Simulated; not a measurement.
A first try at a relaxed scan of one distance of C₂H₃N, SMILES C1=NC1, using the program through its Python package.

`c2h3n.xyz`
```text
6

C    -0.47860   -0.63310   -0.25220
N     0.43040   -1.07390    0.36400
C     0.30270    0.44970    0.14820
H    -1.38510   -0.66420   -0.82530
H     1.06770    0.84290   -0.53980
H     0.10500    1.01470    1.05890
```

`relaxed_scan_c2h3n.py`
```python
# -*- coding: utf-8 -*-
"""One bond of C2H3N held at set lengths while the rest relaxes."""

import warnings

import dft as az
import numpy as np

warnings.simplefilter("ignore", az.DeckWarning)

geometry = az.Crystal.molecule_from_extxyz("c2h3n.xyz")

job = geometry
job = job.basis(gaussian="def2-SVP")
job = job.functional("PBE")
symbols = [site.symbol for site in geometry.cartesian_sites]
pairs = [(0, 1), (0, 2), (0, 3), (1, 2), (2, 4), (2, 5)]
print("held (A)   E (eV)        ", "  ".join(f"{symbols[i]}{i}-{symbols[j]}{j}" for i, j in pairs))
for length in [1.28, 1.39, 1.51, 1.67, 1.88]:
    report = job.relax(constraints=[az.DistanceConstraint((0, 2), at=length)], force_tolerance=0.02, max_steps=60).run(threads=1).report
    xyz = np.array(report["positions_ang"])
    print(f"{length:6.2f} {report['free_energy_ev']:14.5f}  ", "  ".join(f"{np.linalg.norm(xyz[i] - xyz[j]):.3f}" for i, j in pairs))
```

```console
$ python relaxed_scan_c2h3n.py
Traceback (most recent call last):
  File "relaxed_scan_c2h3n.py", line 14, in <module>
    job = job.basis(gaussian="def2-SVP")
          ^^^^^^^^^
AttributeError: 'Crystal' object has no attribute 'basis'
```

Why does it end like this?

The fault: settings are called on the crystal, without .calculation(). The correction:

```diff
--- before
+++ after
@@ -12,3 +12,3 @@
 
-job = geometry
+job = geometry.calculation()
 job = job.basis(gaussian="def2-SVP")
```

With that change:

Running `python relaxed_scan_c2h3n.py` prints:
```text
held (A)   E (eV)         C0-N1  C0-C2  C0-H3  N1-C2  C2-H4  C2-H5
  1.28    -3602.51827   1.265  1.280  1.105  1.537  1.113  1.113
  1.39    -3603.17754   1.265  1.390  1.103  1.546  1.108  1.108
  1.51    -3603.21362   1.266  1.510  1.101  1.551  1.104  1.104
  1.67    -3602.70656   1.268  1.670  1.100  1.558  1.100  1.100
  1.88    -3601.69854   1.269  1.880  1.101  1.580  1.097  1.097
```

Notes:
- Total energies depend on the basis set; only differences at equal settings carry meaning.
- The energies are electronic: no zero-point or thermal terms, and the basis set is short of its limit.
- The script silences the warnings on its input, which a real study should read.
- Hardware and time: 52 s on 1 thread of Arm Neoverse V1, with other jobs on the host, peak memory 0.18 GiB.
